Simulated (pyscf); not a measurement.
PySCF, gas phase, ωB97X-D3(BJ)/def2-SVP geometries.

### Question
PBE/def2-TZVP puts the barrier of O=Nb(F)(F)–F + hydrogen (H₂) -> HO–NbH(F)(F)–F (addition across a multiple bond or ene-type step; singlet surface; H–H broken, H–O, H–Nb formed) at 32.5 kcal/mol and the reaction energy at +12.5 kcal/mol, from the separated reactants. What do r²SCAN/def2-TZVP, M06-2X/def2-TZVP, ωB97M-D3(BJ)/def2-TZVP give on the same structures?

### Answer
r²SCAN: ΔE‡ = 32.6 kcal/mol, ΔE = +10.5 kcal/mol; M06-2X: ΔE‡ = 36.7 kcal/mol, ΔE = +9.2 kcal/mol; ωB97M-D3(BJ): ΔE‡ = 36.0 kcal/mol, ΔE = +9.7 kcal/mol. PBE's barrier matches one of them and lies within 4.2 kcal/mol of the others. Its reaction energy lies over all of them, by 2.0 to 3.4 kcal/mol. On the product side the descent ends in a point that may be a rotor saddle (no frequency run), 1.9 kcal/mol over the lowest minimum found and 23.8 kcal/mol under the saddle at ωB97X-D3(BJ)/def2-TZVP. At the saddle there is also a short H–Nb contact that neither side keeps. One saddle was located; it need not be the lowest between these sides. Elements past Kr carry the def2 core potentials, without spin-orbit coupling.
